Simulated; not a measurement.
A nudged elastic band was laid between two geometries of AlH₃ (4 atoms, charge 0, multiplicity 1).

The calculation used an electronic-structure code, RKS PBE-D4/def2-SVP.

```
movable images  : 7
climbing image  : yes
spring          : 5.0 eV/Å²
optimiser       : quadratic models (default)
start path      : through a guess of the saddle point
force threshold : 0.05 eV/Å
iteration limit : 60
end points      : relaxed
```

Image 0:

```xyz
4
Properties=species:S:1:pos:R:3
Al 0.392 0.000 0.227
H 0.392 0.000 1.827
H 1.779 0.000 -0.574
H -0.994 0.000 -0.574
```

Image 8:

```xyz
4
Properties=species:S:1:pos:R:3
Al 0.194 0.005 -1.078
H 0.806 -0.002 1.081
H 1.529 -0.002 0.753
H -0.960 -0.002 0.151
```

(1) Which bonds break or form, and what moves?

(2) What energy profile does the band end with?

(3) What is the geometry of the highest image?

(4) What are the harmonic wavenumbers there?

Answers

(1) Bonds broken: Al1–H2, Al1–H3. Bonds formed: H2–H3. AlH3 becomes AlH + H2.

(2) The forces met the threshold. The highest image is number 5 of 0 to 8, 2.44 eV above the first end and 1.19 eV above the last; the last end lies 1.25 eV above the first. A vibrational analysis at the climbing image gives one clearly imaginary mode, 1026i cm⁻¹: a first-order saddle point. The orbitals stay closed-shell, which can raise the energy where a bond breaks towards radicals; this wasn't checked here.

| image | path coordinate (Å) | energy (eV) | Al1–H2 (Å) | Al1–H3 (Å) | H2–H3 (Å) |
| --- | --- | --- | --- | --- | --- |
| 0 | 0.00 | 0.00 | 1.60 | 1.60 | 2.77 |
| 1 | 0.30 | 0.15 | 1.57 | 1.60 | 2.57 |
| 2 | 0.61 | 0.60 | 1.56 | 1.59 | 2.33 |
| 3 | 0.91 | 1.34 | 1.58 | 1.57 | 2.06 |
| 4 | 1.21 | 2.12 | 1.67 | 1.56 | 1.80 |
| 5 | 1.52 | 2.44 | 1.80 | 1.60 | 1.53 |
| 6 | 1.83 | 2.09 | 1.91 | 1.68 | 1.17 |
| 7 | 2.14 | 1.38 | 2.07 | 1.89 | 0.86 |
| 8 | 2.45 | 1.25 | 2.24 | 2.27 | 0.79 |

(3) 
```xyz
4
Properties=species:S:1:pos:R:3:forces:R:3
Al 0.399 0.001 -0.555 -0.01 0.00 0.00
H 0.544 -0.001 1.243 -0.01 0.00 0.00
H 1.749 0.000 0.302 0.00 0.00 0.00
H -1.124 0.000 -0.084 0.01 0.00 0.00
```

(4) 1026i, 382, 648, 1262, 1869, 1918 cm⁻¹.

Run time: 31 s on 1 thread of Arm Neoverse V1, on a shared host, peak memory 0.081 GiB.
